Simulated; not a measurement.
A barrier at the coupled-cluster level

Start structure (SiNH8F, singlet), relaxed at PBE0-D4/def2-TZVP:

Si1  (-0.585, -0.866, -1.809)
H2  (0.370, -1.995, -1.753)
H3  (-0.986, -0.650, -3.228)
H4  (0.060, 0.390, -1.343)
H5  (-1.808, -1.138, -1.017)
H6  (0.313, 1.440, 2.609)
N7  (0.557, 1.207, 1.654)
H8  (0.365, -0.359, 1.307)
F9  (0.237, -1.283, 1.047)
H10  (-0.036, 1.752, 1.039)
H11  (1.513, 1.500, 1.496)
(Å)

The step: SiH₄ + NH₃ + HF → SiNH₅ ([NH2][SiH3]) + HF + H₂; bonds formed: Si1–N7, H2–H8, H6–F9; bonds broken: Si1–H2, H6–N7, H8–F9. Computed with an electronic-structure code (basis: def2-TZVPP and def2-QZVPP); correlated methods freeze the cores. Extrapolation: Hartree–Fock as exp(−7.88 √X), correlation as X^−2.97. Energies below are by CCSD(T) at an estimated basis limit (MP2 extrapolated from triple and quadruple zeta, plus CCSD(T) − MP2 in triple zeta).

**Question.** What are the electronic barrier and the energy of the step, from the start structure to the end structure? (To be estimated.)

**Answer.** Computed: Barrier 1.635 eV; step energy -0.051 eV (downhill); reverse barrier, their difference, 1.686 eV. Barrier and step energy count from the start structure, the reverse barrier from the end structure.

The saddle point: One imaginary mode of 763i cm⁻¹.
| pair | start (Å) | saddle (Å) | end (Å) |
| --- | --- | --- | --- |
| Si1–N7 | 4.19 | 1.89 | 1.76 |
| H2–H8 | 3.47 | 0.97 | 0.75 |
| H6–F9 | 3.14 | 1.44 | 0.96 |
| Si1–H2 | 1.48 | 1.87 | 3.91 |
| H6–N7 | 1.01 | 1.08 | 1.68 |
| H8–F9 | 0.97 | 1.20 | 2.48 |

Zero-point energy (harmonic, PBE0-D4): ZPE is 2.205 eV at the start and 2.188 eV at the saddle, so the barrier goes from 1.635 to 1.617 eV.

The T1 diagnostic stays at or below 0.012.

Labels in which every atom is bracketed show which atoms are joined, not bond orders.

For scale, one of the runs: CCSD(T)/def2-TZVPP, 216 basis functions, launched by `dft run in.yaml --threads 4 --pin off --events-out ev --progress --plain --max-ram 9574MiB`. Time: 40 s of wall clock on 4 CPU threads of an Arm Neoverse V2; the host was shared. Peak host memory: 3.2 GiB.
